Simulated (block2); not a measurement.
# DMRG/ANO-RCC-MB run of CH2N2 (SMILES N=C=N)

What is the energy change on altering one bond length of CH2N2 at DMRG/ANO-RCC-MB? The job is set up through a Python script.

The calculation is run with block2 0.5.4.

6 further runs of the same task are left out: 2 that didn't finish, 4 set aside as unsound or not needed.

## 1. The molecule

CH2N2 has 5 atoms, charge 0, and is taken as a singlet. SMILES: `N=C=N`. The shape is that of a PBE0-D4/def2-TZVP optimisation.

Bond lengths: N1–C2 1.217 Å, C2–N3 1.217 Å, N1–H4 1.010 Å, N3–H5 1.010 Å. Angles: N1–C2–N3 171.2°, C2–N1–H4 119.5°, C2–N3–H5 119.5°.

## 2. A single-point energy at DMRG/ANO-RCC-MB

File job.py:

```python
import numpy as np
from pyscf import cc, dft, gto, mcscf, mp, scf
from pyblock2._pyscf.ao2mo import integrals as itg
from pyblock2.driver.core import DMRGDriver, SymmetryTypes
from scipy.stats import linregress

mol = gto.M(atom="""
N     -1.223010    -0.197100    -0.034990
C     -0.008090    -0.139620    -0.075660
N      1.197320    -0.245880    -0.204970
H     -1.767940     0.622550    -0.262140
H      1.801730    -0.039940     0.577760
""", basis="ano-rcc-mb", spin=0, verbose=4, max_memory=2000)
print("nao                            = %d" % (mol.nao))
mf = scf.RHF(mol)
mf.conv_tol = 1e-10
mf.max_cycle = 200
mf.kernel()
if not mf.converged:
    mf = mf.newton().run(mf.mo_coeff, mf.mo_occ)
print("reference energy               = %.10f" % (mf.e_tot))
# MP2, CCSD and CCSD(T) with the same frozen core
ref = mf
pt = mp.MP2(ref, frozen=3).run()
mycc = cc.CCSD(ref, frozen=3)
mycc.max_cycle = 150
mycc.kernel()
print("E(MP2)                         = %.10f" % (pt.e_tot))
if mycc.converged:
    print("E(CCSD)                        = %.10f" % (mycc.e_tot))
    print(f"E(CCSD(T))                     = {mycc.e_tot + mycc.ccsd_t():.10f}")
    print(f"T1                             = {mycc.get_t1_diagnostic():.4f}")
# a few density functionals on the same geometry and basis
ks = dft.RKS(mol, xc="tpssh").set(conv_tol=1e-9, verbose=3).run()
if ks.converged:
    print(f"E(TPSSh)                       = {ks.e_tot:.8f}")
ks = dft.RKS(mol, xc="pbe0").set(conv_tol=1e-9, verbose=3).run()
if ks.converged:
    print(f"E(PBE0)                        = {ks.e_tot:.8f}")
ks = dft.RKS(mol, xc="r2scan").set(conv_tol=1e-9, verbose=3).run()
if ks.converged:
    print("E(r2SCAN)                      = %.8f" % (ks.e_tot))
ks = dft.RKS(mol, xc="blyp").set(conv_tol=1e-9, verbose=3).run()
if ks.converged:
    print("E(BLYP)                        = %.8f" % (ks.e_tot))
# CCSD natural orbitals
occ_no, mo = mcscf.addons.make_natural_orbitals(cc.CCSD(mf, frozen=3).run())
mf.mo_coeff = mo
ncas, n_elec, spin, ecore, h1e, g2e, orb_sym = itg.get_rhf_integrals(mf, ncore=3, ncas=14, pg_symm=False, g2e_symm=1)
drv = DMRGDriver(scratch="./tmp", symm_type=SymmetryTypes.SU2, stack_mem=1500 << 20, n_threads=1)
# orbital ordering
idx = drv.orbital_reordering(h1e, g2e, method="fiedler")
print("orbital order:", idx.tolist())
h1e = h1e[np.ix_(idx, idx)]
g2e = g2e[np.ix_(idx, idx, idx, idx)]
orb_sym = np.array(orb_sym)[idx]
drv.initialize_system(n_sites=ncas, n_elec=n_elec, spin=spin, orb_sym=orb_sym)
mpo = drv.get_qc_mpo(h1e=h1e, g2e=g2e, ecore=ecore, iprint=0)
occs = np.array([1.7] * 8 + [0.3] * 6)[idx]
mps = drv.get_random_mps(tag="GS", bond_dim=25, nroots=1, occs=occs)
bond_dims = [25] * 2 + [50] * 2 + [75] * 2 + [100] * 4
noises = [0.001] * 2 + [0.0001] * 2 + [0.0001] * 2 + [1e-05] * 4 + [0]
thrds = [1e-09] * 10
e = drv.dmrg(mpo, mps, n_sweeps=16, tol=1e-06, bond_dims=bond_dims, noises=noises, thrds=thrds, iprint=1)
ms, dws, es = drv.get_dmrg_results()
print("max discarded weight           = %.3e" % (dws[-1]))
print("total energy                   = %.10f" % (e))
dm1 = drv.get_1pdm(mps)
print("NOONs                          =", np.round(np.linalg.eigvalsh(dm1)[::-1], 5).tolist())
c_act = mf.mo_coeff[:, 3:17][:, idx]
dm_ao = c_act @ dm1 @ c_act.T + 2 * mf.mo_coeff[:, :3] @ mf.mo_coeff[:, :3].T
print("dipole / D                     =", np.round(scf.hf.dip_moment(mol, dm_ao, verbose=0), 4).tolist())
print("max block entropy              = %.4f" % (max(drv.get_bipartite_entanglement(mps))))
# extrapolation to zero discarded weight
mps = drv.adjust_mps(mps, dot=2)[0]
back = [90, 75, 60, 45]
drv.dmrg(mpo, mps, n_sweeps=4 * len(back), tol=0, bond_dims=[m for m in back for _ in range(4)], noises=[0] * (4 * len(back)), thrds=[1e-9] * (4 * len(back)), iprint=1)
ms, dws, es = drv.get_dmrg_results()
ms, dws, es = ms[3::4], dws[3::4], np.array(es)[3::4, 0]
fit = linregress(dws, es)
print("M values                       =", np.round(ms, 1).tolist())
print("DW(M)                          =", np.round(dws, 12).tolist())
print("energies at each M             =", np.round(es, 9).tolist())
print("extrapolated energy            = %.8f" % (fit.intercept))
print("error estimate                 = %.3e" % (abs(fit.intercept - es.min()) / 5))
```

Launch:

```sh
python job.py
```

Log:

```text
[INPUT] verbose = 4
[INPUT] num. atoms = 5
[INPUT] num. electrons = 22
[INPUT] charge = 0
[INPUT] spin (= nelec alpha-beta = 2S) = 0
[INPUT] symmetry False subgroup None
[INPUT] Mole.unit = angstrom
[INPUT] Symbol           X                Y                Z      unit          X                Y                Z       unit  Magmom
[INPUT]  1 N     -1.223010000000  -0.197100000000  -0.034990000000 AA   -2.311153947604  -0.372465019152  -0.066121517099 Bohr   0.0
[INPUT]  2 C     -0.008090000000  -0.139620000000  -0.075660000000 AA   -0.015287884348  -0.263843561512  -0.142976678585 Bohr   0.0
[INPUT]  3 N      1.197320000000  -0.245880000000  -0.204970000000 AA    2.262606883464  -0.464645859508  -0.387337163752 Bohr   0.0
[INPUT]  4 H     -1.767940000000   0.622550000000  -0.262140000000 AA   -3.340922404664   1.176448998848  -0.495372806293 Bohr   0.0
[INPUT]  5 H      1.801730000000  -0.039940000000   0.577760000000 AA    3.404776250413  -0.075475661415   1.091808165729 Bohr   0.0

nuclear repulsion = 60.3799603317525
number of shells = 8
number of NR pGTOs = 139
number of NR cGTOs = 17
basis = ano-rcc-mb
ecp = {}
CPU time:         1.06
nao                            = 17

******** <class 'pyscf.scf.hf.RHF'> ********
method = RHF
initial guess = minao
damping factor = 0
level_shift factor = 0
DIIS = <class 'pyscf.scf.diis.CDIIS'>
diis_start_cycle = 1
diis_space = 8
diis_damp = 0
SCF conv_tol = 1e-10
SCF conv_tol_grad = None
SCF max_cycles = 200
direct_scf = True
direct_scf_tol = 1e-13
chkfile to save SCF result = tmpnz_qut44
max_memory 2000 MB (current use 144 MB)
Set gradient conv threshold to 1e-05
[... 24 lines left out ...]
converged SCF energy = -147.646071844306
reference energy               = -147.6460718443
[... 22 lines left out ...]
Init t2, MP2 energy = -147.841933574566  E_corr(MP2) -0.195861730260377
[... 11 lines left out ...]
CCSD converged
[... 15 lines left out ...]
converged SCF energy = -148.580274143289
[... 10 lines left out ...]
converged SCF energy = -148.398625672392
[... 10 lines left out ...]
converged SCF energy = -148.498443930263
[... 10 lines left out ...]
converged SCF energy = -148.545450951186
[... 14 lines left out ...]
Init t2, MP2 energy = -147.841933574566  E_corr(MP2) -0.195861730260377
[... 11 lines left out ...]
CCSD converged
[... 54 lines left out ...]
max discarded weight           = 8.403e-05
total energy                   = -147.8648687018
[... 1 line left out ...]
dipole / D                     = [0.1056, 1.8232, 0.9875]
[... 14 lines left out ...]
Sweep =    4 | Direction =  forward | Bond dimension =   75 | Noise =  0.00e+00 | Dav threshold =  1.00e-09
Time elapsed =     13.790 | E =    -147.8642628005 | DE = 3.21e-04 | DW = 1.68146e-04

Sweep =    5 | Direction = backward | Bond dimension =   75 | Noise =  0.00e+00 | Dav threshold =  1.00e-09
Time elapsed =     15.788 | E =    -147.8639097760 | DE = 3.53e-04 | DW = 1.23768e-04

Sweep =    6 | Direction =  forward | Bond dimension =   75 | Noise =  0.00e+00 | Dav threshold =  1.00e-09
Time elapsed =     17.761 | E =    -147.8639327796 | DE = -2.30e-05 | DW = 1.17974e-04

Sweep =    7 | Direction = backward | Bond dimension =   75 | Noise =  0.00e+00 | Dav threshold =  1.00e-09
Time elapsed =     19.730 | E =    -147.8639316538 | DE = 1.13e-06 | DW = 1.16119e-04

Sweep =    8 | Direction =  forward | Bond dimension =   60 | Noise =  0.00e+00 | Dav threshold =  1.00e-09
Time elapsed =     21.416 | E =    -147.8635138871 | DE = 4.18e-04 | DW = 2.19408e-04

Sweep =    9 | Direction = backward | Bond dimension =   60 | Noise =  0.00e+00 | Dav threshold =  1.00e-09
Time elapsed =     22.824 | E =    -147.8626821003 | DE = 8.32e-04 | DW = 1.46538e-04

Sweep =   10 | Direction =  forward | Bond dimension =   60 | Noise =  0.00e+00 | Dav threshold =  1.00e-09
Time elapsed =     24.235 | E =    -147.8627453473 | DE = -6.32e-05 | DW = 1.25056e-04

Sweep =   11 | Direction = backward | Bond dimension =   60 | Noise =  0.00e+00 | Dav threshold =  1.00e-09
Time elapsed =     25.629 | E =    -147.8627464911 | DE = -1.14e-06 | DW = 1.23687e-04

Sweep =   12 | Direction =  forward | Bond dimension =   45 | Noise =  0.00e+00 | Dav threshold =  1.00e-09
Time elapsed =     26.754 | E =    -147.8623525938 | DE = 3.94e-04 | DW = 3.14558e-04

Sweep =   13 | Direction = backward | Bond dimension =   45 | Noise =  0.00e+00 | Dav threshold =  1.00e-09
Time elapsed =     27.646 | E =    -147.8606810636 | DE = 1.67e-03 | DW = 3.14564e-04

Sweep =   14 | Direction =  forward | Bond dimension =   45 | Noise =  0.00e+00 | Dav threshold =  1.00e-09
Time elapsed =     28.538 | E =    -147.8608962032 | DE = -2.15e-04 | DW = 2.82261e-04

Sweep =   15 | Direction = backward | Bond dimension =   45 | Noise =  0.00e+00 | Dav threshold =  1.00e-09
Time elapsed =     29.417 | E =    -147.8608962032 | DE = -7.53e-11 | DW = 2.82261e-04

M values                       = [90, 75, 60, 45]
DW(M)                          = [9.5730594e-05, 0.000116119189, 0.000123687479, 0.00028226148]
energies at each M             = [-147.864583861, -147.863931654, -147.862746491, -147.860896203]
extrapolated energy            = -147.86575158
error estimate                 = 2.335e-04
```

It took 73 s on 1 thread of Arm Neoverse V1, shared host; peak memory 0.34 GiB.

## 3. The distorted shape: the energy at DMRG/ANO-RCC-MB

File job.py:

```python
import numpy as np
from pyscf import cc, dft, gto, mcscf, mp, scf
from pyblock2._pyscf.ao2mo import integrals as itg
from pyblock2.driver.core import DMRGDriver, SymmetryTypes

geom = [
    ("N", (-0.787089, -0.852786, 0.146720)),
    ("C", (0.427831, -0.795306, 0.106050)),
    ("N", (1.633241, -0.901566, -0.023260)),
    ("H", (-1.767940, 0.622550, -0.262140)),
    ("H", (2.237651, -0.695626, 0.759470)),
]
mol = gto.M(
    atom=geom,
    basis="ano-rcc-mb",
    verbose=4,
)
print("basis functions = %d" % (mol.nao))
mf = scf.RHF(mol)
mf.conv_tol = 1e-10
mf.max_cycle = 200
mf.kernel()
if not mf.converged:
    mf = mf.newton().run(mf.mo_coeff, mf.mo_occ)
print(f"reference energy = {mf.e_tot:.10f}")
# single-reference ladder for comparison
ref = mf
pt = mp.MP2(ref, frozen=3).run()
mycc = cc.CCSD(ref, frozen=3)
mycc.max_cycle = 150
mycc.kernel()
print("MP2 total energy = %.10f" % (pt.e_tot))
if mycc.converged:
    print(f"E(CCSD) = {mycc.e_tot:.10f}")
    print(f"E(CCSD(T)) = {mycc.e_tot + mycc.ccsd_t():.10f}")
    print(f"T1 diagnostic = {mycc.get_t1_diagnostic():.4f}")
# a few density functionals on the same geometry and basis
ks = dft.RKS(mol, xc="tpssh").set(conv_tol=1e-9, verbose=3).run()
if ks.converged:
    print("E(TPSSh) = %.8f" % (ks.e_tot))
ks = dft.RKS(mol, xc="pbe0").set(conv_tol=1e-9, verbose=3).run()
if ks.converged:
    print("E(PBE0) = %.8f" % (ks.e_tot))
ks = dft.RKS(mol, xc="r2scan").set(conv_tol=1e-9, verbose=3).run()
if ks.converged:
    print(f"E(r2SCAN) = {ks.e_tot:.8f}")
ks = dft.RKS(mol, xc="blyp").set(conv_tol=1e-9, verbose=3).run()
if ks.converged:
    print("E(BLYP) = %.8f" % (ks.e_tot))
# CCSD natural orbitals
occ_no, mo = mcscf.addons.make_natural_orbitals(cc.CCSD(mf, frozen=3).run())
mf.mo_coeff = mo
ncas, n_elec, spin, ecore, h1e, g2e, orb_sym = itg.get_rhf_integrals(mf, ncore=3, ncas=14, pg_symm=False, g2e_symm=1)
dmrg = DMRGDriver(scratch="./tmp", symm_type=SymmetryTypes.SU2, stack_mem=1500 << 20, n_threads=1)
# order the orbitals along the chain
idx = dmrg.orbital_reordering(h1e, g2e, method="fiedler")
print("orbital order:", idx.tolist())
h1e = h1e[np.ix_(idx, idx)]
g2e = g2e[np.ix_(idx, idx, idx, idx)]
orb_sym = np.array(orb_sym)[idx]
dmrg.initialize_system(n_sites=ncas, n_elec=n_elec, spin=spin, orb_sym=orb_sym)
mpo = dmrg.get_qc_mpo(h1e=h1e, g2e=g2e, ecore=ecore, iprint=0)
occs = np.array([1.8] * 8 + [0.2] * 6)[idx]
psi = dmrg.get_random_mps(tag="GS", bond_dim=25, nroots=1, occs=occs)
bond_dims = [25] * 4 + [50] * 4 + [75] * 2 + [100] * 4
noises = [0.001] * 4 + [0.0001] * 4 + [0.0001] * 2 + [1e-05] * 4 + [0]
thrds = [1e-09] * 14
e = dmrg.dmrg(mpo, psi, n_sweeps=20, tol=1e-06, bond_dims=bond_dims, noises=noises, thrds=thrds, iprint=2)
ms, dws, es = dmrg.get_dmrg_results()
print("discarded weight = %.3e" % (dws[-1]))
print(f"E(final) = {e:.10f}")
```

Launch:

```sh
python job.py
```

Log:

```text
[INPUT] verbose = 4
[INPUT] num. atoms = 5
[INPUT] num. electrons = 22
[INPUT] charge = 0
[INPUT] spin (= nelec alpha-beta = 2S) = 0
[INPUT] symmetry False subgroup None
[INPUT] Mole.unit = angstrom
[INPUT] Symbol           X                Y                Z      unit          X                Y                Z       unit  Magmom
[INPUT]  1 N     -0.787089000000  -0.852786000000   0.146720000000 AA   -1.487382645658  -1.611531982863   0.277260616996 Bohr   0.0
[INPUT]  2 C      0.427831000000  -0.795306000000   0.106050000000 AA    0.808483417599  -1.502910525223   0.200405455510 Bohr   0.0
[INPUT]  3 N      1.633241000000  -0.901566000000  -0.023260000000 AA    3.086378185411  -1.703712823220  -0.043955029657 Bohr   0.0
[INPUT]  4 H     -1.767940000000   0.622550000000  -0.262140000000 AA   -3.340922404664   1.176448998848  -0.495372806293 Bohr   0.0
[INPUT]  5 H      2.237651000000  -0.695626000000   0.759470000000 AA    4.228547552359  -1.314542625127   1.435190299823 Bohr   0.0

nuclear repulsion = 58.0784201065488
number of shells = 8
number of NR pGTOs = 139
number of NR cGTOs = 17
basis = ano-rcc-mb
ecp = {}
CPU time:         0.70
basis functions = 17

******** <class 'pyscf.scf.hf.RHF'> ********
method = RHF
initial guess = minao
damping factor = 0
level_shift factor = 0
DIIS = <class 'pyscf.scf.diis.CDIIS'>
diis_start_cycle = 1
diis_space = 8
diis_damp = 0
SCF conv_tol = 1e-10
SCF conv_tol_grad = None
SCF max_cycles = 200
direct_scf = True
direct_scf_tol = 1e-13
chkfile to save SCF result = tmplb4hhkq5
max_memory 1800 MB (current use 122 MB)
Set gradient conv threshold to 1e-05
[... 192 lines left out ...]
 --> Site =    7-   8 .. Mmps =   25 Ndav =  12 E =   -147.6297196609 Error = 3.11e-05 FLOPS = 2.48e+09 Tdav = 0.02 T = 0.10
[... 37 lines left out ...]
 --> Site =    1-   2 .. Mmps =   10 Ndav =   2 E =   -147.7622382013 Error = 0.00e+00 FLOPS = 4.55e+08 Tdav = 0.00 T = 0.01
[... 28 lines left out ...]
 <-- Site =    4-   5 .. Mmps =   25 Ndav =   8 E =   -147.7669549481 Error = 3.04e-04 FLOPS = 2.20e+09 Tdav = 0.01 T = 0.04
[... 37 lines left out ...]
 <-- Site =   10-  11 .. Mmps =   35 Ndav =   2 E =   -147.7726148555 Error = 0.00e+00 FLOPS = 1.83e+09 Tdav = 0.00 T = 0.02
[... 28 lines left out ...]
 --> Site =    9-  10 .. Mmps =   50 Ndav =   9 E =   -147.7743217327 Error = 1.92e-05 FLOPS = 2.98e+09 Tdav = 0.03 T = 0.07
[... 37 lines left out ...]
 --> Site =    3-   4 .. Mmps =   75 Ndav =   7 E =   -147.7745217327 Error = 4.03e-06 FLOPS = 3.02e+09 Tdav = 0.02 T = 0.06
[... 28 lines left out ...]
 <-- Site =    2-   3 .. Mmps =   75 Ndav =   5 E =   -147.7759637020 Error = 4.56e-08 FLOPS = 2.13e+09 Tdav = 0.01 T = 0.05
[... 37 lines left out ...]
 <-- Site =    8-   9 .. Mmps =  100 Ndav =   6 E =   -147.7766831667 Error = 2.69e-06 FLOPS = 4.00e+09 Tdav = 0.22 T = 0.36
[... 28 lines left out ...]
 --> Site =   11-  12 .. Mmps =  100 Ndav =   1 E =   -147.7767957151 Error = 6.14e-18 FLOPS = 1.26e+09 Tdav = 0.00 T = 0.04
[... 37 lines left out ...]
 --> Site =    5-   6 .. Mmps =  100 Ndav =   5 E =   -147.7769623295 Error = 4.21e-05 FLOPS = 4.09e+09 Tdav = 0.29 T = 0.46
[... 23 lines left out ...]
 <-- Site =    5-   6 .. Mmps =  100 Ndav =   5 E =   -147.7769685367 Error = 4.21e-05 FLOPS = 4.04e+09 Tdav = 0.29 T = 0.50
 <-- Site =    4-   5 .. Mmps =  100 Ndav =   4 E =   -147.7769275181 Error = 2.97e-05 FLOPS = 4.00e+09 Tdav = 0.16 T = 0.31
 <-- Site =    3-   4 .. Mmps =  100 Ndav =   3 E =   -147.7768213416 Error = 1.52e-06 FLOPS = 3.49e+09 Tdav = 0.03 T = 0.11
 <-- Site =    2-   3 .. Mmps =  100 Ndav =   2 E =   -147.7768148957 Error = 3.53e-19 FLOPS = 2.33e+09 Tdav = 0.00 T = 0.06
 <-- Site =    1-   2 .. Mmps =   70 Ndav =   1 E =   -147.7768148957 Error = 3.98e-20 FLOPS = 1.41e+09 Tdav = 0.00 T = 0.05
 <-- Site =    0-   1 .. Mmps =   46 Ndav =   1 E =   -147.7768148957 Error = 1.60e-20 FLOPS = 5.42e+08 Tdav = 0.00 T = 0.01
[... 8 lines left out ...]
Sweep =   16 | Direction =  forward | Bond dimension =  100 | Noise =  0.00e+00 | Dav threshold =  1.00e-07
 --> Site =    0-   1 .. Mmps =    3 Ndav =   1 E =   -147.7768148957 Error = 0.00e+00 FLOPS = 5.74e+08 Tdav = 0.00 T = 0.00
 --> Site =    1-   2 .. Mmps =   10 Ndav =   1 E =   -147.7768148957 Error = 0.00e+00 FLOPS = 1.37e+09 Tdav = 0.00 T = 0.03
 --> Site =    2-   3 .. Mmps =   35 Ndav =   1 E =   -147.7768148957 Error = 0.00e+00 FLOPS = 2.20e+09 Tdav = 0.00 T = 0.05
 --> Site =    3-   4 .. Mmps =  100 Ndav =   3 E =   -147.7768213588 Error = 1.50e-06 FLOPS = 3.50e+09 Tdav = 0.03 T = 0.10
 --> Site =    4-   5 .. Mmps =  100 Ndav =   4 E =   -147.7769275010 Error = 2.97e-05 FLOPS = 4.00e+09 Tdav = 0.16 T = 0.30
 --> Site =    5-   6 .. Mmps =  100 Ndav =   5 E =   -147.7769691286 Error = 4.22e-05 FLOPS = 4.09e+09 Tdav = 0.29 T = 0.46
 --> Site =    6-   7 .. Mmps =  100 Ndav =   5 E =   -147.7769466077 Error = 3.91e-05 FLOPS = 4.04e+09 Tdav = 0.39 T = 0.86
 --> Site =    7-   8 .. Mmps =  100 Ndav =   5 E =   -147.7769084142 Error = 2.97e-05 FLOPS = 4.02e+09 Tdav = 0.29 T = 0.78
 --> Site =    8-   9 .. Mmps =  100 Ndav =   4 E =   -147.7768233035 Error = 2.55e-06 FLOPS = 3.99e+09 Tdav = 0.14 T = 0.29
 --> Site =    9-  10 .. Mmps =  100 Ndav =   3 E =   -147.7768165605 Error = 3.47e-07 FLOPS = 3.38e+09 Tdav = 0.02 T = 0.11
 --> Site =   10-  11 .. Mmps =  100 Ndav =   1 E =   -147.7768153265 Error = 2.53e-19 FLOPS = 2.24e+09 Tdav = 0.00 T = 0.06
 --> Site =   11-  12 .. Mmps =   85 Ndav =   1 E =   -147.7768153265 Error = 2.65e-20 FLOPS = 1.42e+09 Tdav = 0.00 T = 0.04
 --> Site =   12-  13 .. Mmps =   45 Ndav =   1 E =   -147.7768153265 Error = 9.44e-21 FLOPS = 4.83e+08 Tdav = 0.00 T = 0.02
Time elapsed =     35.955 | E =    -147.7769691286 | DE = -5.92e-07 | DW = 4.21567e-05
Time sweep =        3.096 | 4.95 GFLOP/SWP
 | Dmem = 2.47 MB (9%) | Imem = 92.6 KB (97%) | Hmem = 53.5 MB | Wmem = 115 KB | Pmem = 0 B
 | Tread = 0.028 | Twrite = 0.017 | Tfpread = 0.027 | Tfpwrite = 0.015 | Tmporead = 0.000
 | data = 11.6 MB | cpsd = 9.45 MB | Tasync = 0.000
 | Trot = 0.102 | Tctr = 0.001 | Tint = 0.001 | Tmid = 0.000 | Tdctr = 0.016 | Tdiag = 0.013 | Tinfo = 0.035
 | Teff = 1.573 | Tprt = 0.000 | Teig = 1.328 | Tblk = 2.936 | Tmve = 0.159 | Tdm = 0.001 | Tsplt = 0.015 | Tsvd = 0.000 | Torth = 0.000

discarded weight = 4.216e-05
E(final) = -147.7769691286
```

It took 47 s on 1 thread of Arm Neoverse V1, shared host; peak memory 0.32 GiB.

## 4. Results

At DMRG/ANO-RCC-MB, 3 core orbitals frozen:

```
                                                                       quantity          value
                                           run 1, DMRG/ANO-RCC-MB: total energy  -147.86487 Eh
run 1, DMRG/ANO-RCC-MB: dipole moment (of the density that the program reports)         2.08 D
                         run 1, DMRG/ANO-RCC-MB: T1 diagnostic of the CCSD step          0.021
                                                  distorted shape: total energy  -147.77697 Eh
                                distorted shape: T1 diagnostic of the CCSD step          0.030
              energy change with the N1–H4 bond stretched from 1.010 to 1.818 Å       2.392 eV
```

What this shows: With the N1–H4 bond stretched from 1.010 to 1.818 Å the energy rises by 2.39 eV (231 kJ/mol). The first shape isn't relaxed at this level, so the change isn't measured from a minimum. The minimal basis adds a large error of its own. The T1 diagnostic (run 1, DMRG/ANO-RCC-MB) of 0.021 is above the customary mark for such species, so a single reference may not serve. The basis (run 1, DMRG/ANO-RCC-MB) was made for a relativistic Hamiltonian, but the run is non-relativistic. The T1 diagnostic (distorted shape) of 0.030 is above the customary mark for such species, so a single reference may not serve. The basis (distorted shape) was made for a relativistic Hamiltonian, but the run is non-relativistic.
